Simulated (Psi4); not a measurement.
# TPSS/cc-pVQZ-F12 (density fitting, sweep point 3) run of BF (SMILES [B]F)

What is the vertical ionisation energy of BF at TPSS/cc-pVQZ-F12 (density fitting, sweep point 3)? 

The calculation is run with Psi4 1.11.

## Step 1: The structure to begin with

BF: 2 atoms, total charge 0, spin state singlet. As SMILES, `[B]F`. The shape is that of a PBE0-D4/def2-TZVP optimisation.

Bond lengths: B1–F2 1.263 Å.

## Step 2: A single-point energy at TPSS/cc-pVQZ-F12 (density fitting, sweep point 3)

The input, bf.py:

```python
import psi4

psi4.set_memory('1600 MB')
psi4.set_num_threads(1)
psi4.core.set_output_file('psi4.out', False)

molecule = psi4.geometry("""
0 1
B      0.000000     0.000000    -0.009350
F      0.000000     0.000000     1.253740
symmetry c1
""")

options = {'reference': 'rks', 'puream': True, 'scf_type': 'df', 'dft_radial_points': 99, 'dft_spherical_points': 590}
psi4.set_options(options)

result, w = psi4.energy("tpss/cc-pVQZ-F12", return_wfn=True)
print('E =', round(result, 9))
```

Launch:

```
python bf.py
```

psi4.out:

```text
[...]
  Running in c1 symmetry.
[...]
  Nuclear repulsion =   18.852951476260600
[...]
  Multiplicity = 1
[...]
  Nalpha       = 7
  Nbeta        = 7
[...]
    Number of basis functions: 174
[...]
   @DF-RKS iter   1:  -124.69142607855488   -3.62349e-01   2.08348e-03 ADIIS/DIIS
[...]
   @DF-RKS iter   7:  -124.73372726255207   -2.16981e-08   2.08949e-07 DIIS
[...]
    Orbital Energies [Eh]
    ---------------------
    Doubly Occupied:
       1A    -24.494709     2A     -6.692559     3A     -1.224679
       4A     -0.564870     5A     -0.477936     6A     -0.477936
       7A     -0.255304
[...]
  @DF-RKS Final Energy:  -124.73372726255207
   => Energetics <=
    Nuclear Repulsion Energy =             18.8529514762605999
    One-Electron Energy =                -208.9020121237003025
    Two-Electron Energy =                  79.7726923667759138
    DFT Exchange-Correlation Energy =     -14.4573589818882624
    Empirical Dispersion Energy =           0.0000000000000000
    VV10 Nonlocal Energy =                  0.0000000000000000
    Total Energy =                       -124.7337272625520654
[...]
 Multipole Moments:
 ------------------------------------------------------------------------------------
     Multipole            Electronic (a.u.)      Nuclear  (a.u.)        Total (a.u.)
 ------------------------------------------------------------------------------------
 L = 1.  Multiply by 2.5417464519 to convert [e a0] to [Debye]
 Dipole X            :         -0.0000000            0.0000000           -0.0000000
 Dipole Y            :         -0.0000000            0.0000000           -0.0000000
 Dipole Z            :          0.0988612            0.3254674            0.4243287
 Magnitude           :                                                    0.4243287
[...]
```

On the terminal:

```text
E = -124.733727263
```

Run time: 23 s. Hardware: 1 thread of Intel Xeon at 2.70GHz, shared host; peak memory 0.95 GiB.

## Step 3: The doublet cation, same level

The input, calc.py:

```python
import psi4

psi4.set_memory(1600000000)
psi4.set_num_threads(1)
psi4.core.set_output_file('run.log', False)

geom = psi4.geometry("""
1 2
B      0.000000     0.000000    -0.009350
F      0.000000     0.000000     1.253740
symmetry c1
""")

psi4.set_options({
    'basis': 'cc-pVQZ-F12',
    'reference': 'uks',
    'puream': True,
    'scf_type': 'df',
    'dft_radial_points': 99,
    'dft_spherical_points': 590,
    'maxiter': 100,
})

e_tot = psi4.energy("tpss")
print('E =', round(e_tot, 9))
```

Launch:

```
python calc.py
```

run.log:

```text
[...]
  Running in c1 symmetry.
[...]
  Nuclear repulsion =   18.852951476260600
[...]
  Multiplicity = 2
[...]
  Nalpha       = 7
  Nbeta        = 6
[...]
    Number of basis functions: 174
[...]
   @DF-UKS iter   1:  -124.29432351346840    3.47535e-02   1.95374e-03 ADIIS/DIIS
[...]
   @DF-UKS iter   7:  -124.33302691954307   -5.99850e-08   2.50420e-07 DIIS
[...]
   @S^2 Observed:                7.534698502E-01
[...]
    Orbital Energies [Eh]
    ---------------------
    Alpha Occupied:
       1A    -24.830195     2A     -7.153700     3A     -1.548184
       4A     -0.883971     5A     -0.791715     6A     -0.791715
       7A     -0.674657
    Alpha Virtual:
       8A     -0.435284     9A     -0.435284    10A     -0.208398
      11A     -0.150613    12A     -0.120651    13A     -0.120651
      14A     -0.085831    15A     -0.052605    16A     -0.052605
      17A     -0.040982    18A     -0.029395    19A     -0.029395
      20A     -0.010666    21A      0.008553    22A      0.008553
      23A      0.036157    24A      0.083873    25A      0.144176
[...]
  @DF-UKS Final Energy:  -124.33302691954307
   => Energetics <=
    Nuclear Repulsion Energy =             18.8529514762605999
    One-Electron Energy =                -204.0293732969848293
    Two-Electron Energy =                  75.0148199606147159
    DFT Exchange-Correlation Energy =     -14.1714250594335756
    Empirical Dispersion Energy =           0.0000000000000000
    VV10 Nonlocal Energy =                  0.0000000000000000
    Total Energy =                       -124.3330269195430731
[...]
 Multipole Moments:
 ------------------------------------------------------------------------------------
     Multipole            Electronic (a.u.)      Nuclear  (a.u.)        Total (a.u.)
 ------------------------------------------------------------------------------------
 L = 1.  Multiply by 2.5417464519 to convert [e a0] to [Debye]
 Dipole X            :          0.0000000            0.0000000            0.0000000
 Dipole Y            :          0.0000000            0.0000000            0.0000000
 Dipole Z            :         -1.7082378            0.3254674           -1.3827703
 Magnitude           :                                                    1.3827703
[...]
```

On the terminal:

```text
E = -124.33302692
```

Run time: 38 s. Hardware: 1 thread of Intel Xeon at 2.70GHz, shared host; peak memory 0.95 GiB.

## Step 4: Results

At TPSS/cc-pVQZ-F12 (density fitting, sweep point 3):

| quantity | value |
| --- | --- |
| singlet BF: total energy | -124.73373 Eh |
| singlet BF: dipole moment | 1.08 D |
| singlet BF: HOMO energy | -6.95 eV |
| singlet BF: LUMO energy | -1.95 eV |
| singlet BF: HOMO–LUMO gap | 5.00 eV |
| doublet cation: total energy | -124.33303 Eh |
| doublet cation: HOMO energy (highest over α and β) | -18.36 eV |
| doublet cation: LUMO energy (lowest over α and β) | -15.60 eV |
| doublet cation: ⟨S²⟩ | 0.753 |
| vertical ionisation energy (to the doublet cation) | 10.904 eV |

Removing an electron at fixed nuclei costs 10.90 eV (251 kcal/mol). The negative HOMO energy of the first species, 6.95 eV, lies 3.96 eV below that difference.
